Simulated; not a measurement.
System: AlH$_{3}$, charge 0, multiplicity 1. 
Coordinates optimised at B3LYP-D3(BJ)/def2-TZVP:
```
Al
H 1 1.5801
H 1 1.5801 2 120.00
H 1 1.5801 2 120.00 3 -180.00
```

Basis-set convergence of Hartree-Fock and MP2 correlation energies (hartree) with the program. Valence correlation only, unless marked. No spin-orbit coupling. No relativistic terms.

```csv
basis,functions,E(HF),"E(corr, MP2)"
def2-SVPD,48,-243.55793,-0.08074
def2-TZVPPD,99,-243.64199,-0.09449
def2-QZVPPD,175,-243.64934,-0.10033
```

Extrapolating the two largest sets (X = 3 and 4) as X^-3: E(corr) = (64·(-0.10033) - 27·(-0.09449))/37 = -0.1046 Eh, an estimate of the basis-set limit. The largest set recovers 95.9 % of it, the smallest 77.2 %.
